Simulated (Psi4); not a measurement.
# C2H4F2 (1,1-difluoroethane) at OMP2/6-311+G(d,p) (density fitting for correlation)

Aim: the vertical ionisation energy of C2H4F2 (1,1-difluoroethane) at OMP2/6-311+G** (density fitting for correlation), from 2 runs. 

Program for the calculation: Psi4 1.11.

## Step 1: Starting point

C2H4F2 has 8 atoms, charge 0, and is taken as a singlet. As SMILES, `CC(F)F`. Geometry: relaxed at PBE0-D4/def2-TZVP.

Bond lengths: C1–C2 1.497 Å, C2–F3 1.361 Å, C2–F4 1.361 Å, C1–H5 1.091 Å, C1–H6 1.091 Å, C1–H7 1.090 Å, C2–H8 1.095 Å. Some angles: C1–C2–F3 110.3°, C1–C2–F4 110.3°, F3–C2–F4 107.0°, C1–C2–H8 114.0°, F3–C2–H8 107.5°, F4–C2–H8 107.5°, C2–C1–H5 109.4°, C2–C1–H6 109.9°, C2–C1–H7 109.9°, H5–C1–H6 109.3°.

## Step 2: The energy at OMP2/6-311+G(d,p) (density fitting for correlation)

run.py

```python
import psi4

psi4.set_memory(1600000000)
psi4.set_num_threads(1)
psi4.core.set_output_file('run.log', False)

mol = psi4.geometry("""
C
C 1 1.497153
F 2 1.360582 1 110.30092
F 2 1.36068 3 107.00015 1 119.98769
H 1 1.090884 2 109.42449 3 58.94409
H 1 1.090536 5 109.31004 2 120.3418
H 1 1.090462 6 109.05813 5 -119.46849
H 2 1.095098 3 107.46292 4 115.15348
symmetry c1
""")

psi4.set_options(dict(puream=True, e_convergence=1e-09, d_convergence=1e-08, scf_type='pk', num_frozen_docc=4))

E = psi4.energy("omp2/6-311+G**", molecule=mol)
print(f'total energy {E:.8f} hartree = {E * 27.211386:.5f} eV')
for k, v in sorted(psi4.core.scalar_variables().items()):
    print(f'{k:45s} {v:18.10f}')
```

Started as:

```bash
$ python run.py
```

run.log (excerpt; [...] marks lines left out):

```text
[...]
  Running in c1 symmetry.
[...]
  Nuclear repulsion =  132.710588989143417
[...]
  Multiplicity = 1
[...]
  Nalpha       = 17
  Nbeta        = 17
[...]
    Number of basis functions: 112
[...]
   @RHF iter   1:  -276.92673488366120   -5.66972e-01   4.12466e-03 DIIS/ADIIS
[...]
   @RHF iter  11:  -277.02958904544573   -2.61480e-12   3.30273e-09 DIIS
[...]
    Orbital Energies [Eh]
    ---------------------
    Doubly Occupied:
       1A    -26.306188     2A    -26.306148     3A    -11.408723
       4A    -11.244373     5A     -1.659472     6A     -1.596066
       7A     -1.055964     8A     -0.895815     9A     -0.778332
      10A     -0.757723    11A     -0.728807    12A     -0.664779
      13A     -0.627205    14A     -0.619190    15A     -0.572903
      16A     -0.565956    17A     -0.518956
[...]
  @RHF Final Energy:  -277.02958904544573
   => Energetics <=
    Nuclear Repulsion Energy =            132.7105889891434174
    One-Electron Energy =                -646.8671531883433090
    Two-Electron Energy =                 237.1269751537541879
    Total Energy =                       -277.0295890454457322
[...]
 Multipole Moments:
 ------------------------------------------------------------------------------------
     Multipole            Electronic (a.u.)      Nuclear  (a.u.)        Total (a.u.)
 ------------------------------------------------------------------------------------
 L = 1.  Multiply by 2.5417464519 to convert [e a0] to [Debye]
 Dipole X            :         -1.7948527            2.4446374            0.6497847
 Dipole Y            :         -1.0787672            1.4691271            0.3903599
 Dipole Z            :          4.8512036           -5.5703105           -0.7191069
 Magnitude           :                                                    1.0448520
[...]
	Warning: cc_lambda option is changed to TRUE
	For this residual convergence, default PCG convergence is:     1.00e-07
[...]
	DF-MP2 Total Energy (a.u.)         :  -277.74028251955184
[...]
	DF-MP2 Total Energy (a.u.)         :  -277.75055890468911
[...]
	DF-OMP2 Total Energy (a.u.)        :  -277.75055890471418
[...]
```

On the terminal:

```text
total energy -277.75055890 hartree = -7557.97767 eV
CURRENT CORRELATION ENERGY                         -0.7209698593
CURRENT ENERGY                                   -277.7505589047
CURRENT REFERENCE ENERGY                         -277.0295890454
DD SOLVATION ENERGY                                 0.0000000000
HF KINETIC ENERGY                                 276.8534010702
HF POTENTIAL ENERGY                              -553.8829901157
HF TOTAL ENERGY                                  -277.0295890454
HF VIRIAL RATIO                                     2.0006363945
MP2 CORRELATION ENERGY                             -0.7106934741
MP2 DOUBLES ENERGY                                 -0.7106934741
MP2 SINGLES ENERGY                                  0.0000000000
MP2 TOTAL ENERGY                                 -277.7402825196
NUCLEAR REPULSION ENERGY                          132.7105889891
OMP2 CORRELATION ENERGY                            -0.7209698593
OMP2 REFERENCE CORRECTION ENERGY                    0.0113264673
OMP2 TOTAL ENERGY                                -277.7505589047
ONE-ELECTRON ENERGY                              -646.8671531883
PCM POLARIZATION ENERGY                             0.0000000000
PE ENERGY                                           0.0000000000
SCF ITERATION ENERGY                             -277.0295890454
SCF ITERATIONS                                     11.0000000000
SCF TOTAL ENERGY                                 -277.0295890454
SCS(N)-MP2 CORRELATION ENERGY                     277.0295890454
SCS(N)-MP2 TOTAL ENERGY                             0.0000000000
SCS(N)-OMP2 CORRELATION ENERGY                    277.0295890454
SCS(N)-OMP2 TOTAL ENERGY                            0.0000000000
SCS-MP2 CORRELATION ENERGY                        277.0295890454
SCS-MP2 TOTAL ENERGY                                0.0000000000
SCS-OMP2 CORRELATION ENERGY                       277.0295890454
SCS-OMP2 TOTAL ENERGY                               0.0000000000
SOS-MP2 CORRELATION ENERGY                        277.0295890454
SOS-MP2 TOTAL ENERGY                                0.0000000000
SOS-OMP2 CORRELATION ENERGY                       277.0295890454
SOS-OMP2 TOTAL ENERGY                               0.0000000000
TWO-ELECTRON ENERGY                               237.1269751538
```

Wall time 35 s (1 thread of Intel Xeon Platinum 8488C (Sapphire Rapids), shared host); peak memory 0.48 GiB.

## Step 3: The doublet cation at the same level

input.inp

```
memory 1600 MB

molecule {
  1 2
  C
  C 1 R2
  F 2 R3 1 A3
  F 2 R4 3 A4 1 D4
  H 1 R5 2 A5 3 D5
  H 1 R6 5 A6 2 D6
  H 1 R7 6 A7 5 D7
  H 2 R8 3 A8 4 D8

  R2 = 1.497153
  R3 = 1.360582
  A3 = 110.30092
  R4 = 1.36068
  A4 = 107.00015
  D4 = 119.98769
  R5 = 1.090884
  A5 = 109.42449
  D5 = 58.94409
  R6 = 1.090536
  A6 = 109.31004
  D6 = 120.3418
  R7 = 1.090462
  A7 = 109.05813
  D7 = -119.46849
  R8 = 1.095098
  A8 = 107.46292
  D8 = 115.15348
  symmetry c1
  no_reorient
  no_com
}

set globals {
  reference uhf
  puream true
  e_convergence 1e-09
  d_convergence 1e-08
  scf_type pk
  num_frozen_docc 4
  maxiter 200
}

energy("omp2/6-311+G**")
```

Started as:

```bash
$ psi4 input.inp input.out -n 1
```

input.out (excerpt; [...] marks lines left out):

```text
[...]
  Running in c1 symmetry.
[...]
  Nuclear repulsion =  132.710588989143417
[...]
  Multiplicity = 2
[...]
  Nalpha       = 17
  Nbeta        = 16
[...]
    Number of basis functions: 112
[...]
   @UHF iter   1:  -276.42368201469441   -6.39186e-02   4.33221e-03 ADIIS/DIIS
[...]
   @UHF iter  22:  -276.55935718191932   -1.08571e-11   5.61518e-09 DIIS
[...]
   @S^2 Observed:                7.654439382E-01
[...]
  @UHF Final Energy:  -276.55935718191932
   => Energetics <=
    Nuclear Repulsion Energy =            132.7105889891434174
    One-Electron Energy =                -636.7382947727974170
    Two-Electron Energy =                 227.4683486017347036
    Total Energy =                       -276.5593571819193244
  UHF NO Occupations:
  HONO-2 :   15  A 1.9984718
  HONO-1 :   16  A 1.9961197
[...]
 Multipole Moments:
 ------------------------------------------------------------------------------------
     Multipole            Electronic (a.u.)      Nuclear  (a.u.)        Total (a.u.)
 ------------------------------------------------------------------------------------
 L = 1.  Multiply by 2.5417464519 to convert [e a0] to [Debye]
 Dipole X            :         -1.3097987            2.4446374            1.1348387
 Dipole Y            :         -0.7872051            1.4691271            0.6819219
 Dipole Z            :          4.1261946           -5.5703105           -1.4441159
 Magnitude           :                                                    1.9591700
[...]
	Warning: cc_lambda option is changed to TRUE
	For this residual convergence, default PCG convergence is:     1.00e-07
[...]
	DF-SCS-MP2 Total Energy (a.u.)     :  -277.25202921526250
	DF-SOS-MP2 Total Energy (a.u.)     :  -277.24218643897677
[...]
	DF-SCS-OMP2 Total Energy (a.u.)    :  -277.26999766254488
	DF-SOS-OMP2 Total Energy (a.u.)    :  -277.20165028286732
	DF-SCS(N)-OMP2 Total Energy (a.u.) :  -276.89665821950257
[...]
	DF-OMP2 Total Energy (a.u.)        :  -277.29571471715968
[...]
```

Run time: 2.1 min. Hardware: 1 thread of Intel Xeon Platinum 8488C (Sapphire Rapids), shared host; peak memory 0.49 GiB.

## Step 4: What came out

At OMP2/6-311+G** (density fitting for correlation), 4 core orbitals frozen:

| quantity | value |
| --- | --- |
| singlet C2H4F2: total energy | -277.75056 Eh |
| singlet C2H4F2: HOMO energy (Hartree–Fock orbitals) | -14.12 eV |
| singlet C2H4F2: LUMO energy (Hartree–Fock orbitals) | 1.88 eV |
| singlet C2H4F2: HOMO–LUMO gap (Hartree–Fock orbitals) | 16.00 eV |
| singlet C2H4F2: correlation energy (4 core orbitals frozen) | -721.0 mEh |
| doublet cation: total energy | -277.29571 Eh |
| doublet cation: HOMO energy (Hartree–Fock orbitals) (highest over α and β) | -22.63 eV |
| doublet cation: LUMO energy (Hartree–Fock orbitals) (lowest over α and β) | -11.45 eV |
| doublet cation: correlation energy (4 core orbitals frozen) | -736.4 mEh |
| doublet cation: ⟨S²⟩ of the reference determinant | 0.765 |
| vertical ionisation energy (to the doublet cation) | 12.377 eV |

What this shows: Removing an electron at fixed nuclei costs 12.38 eV (1194 kJ/mol).
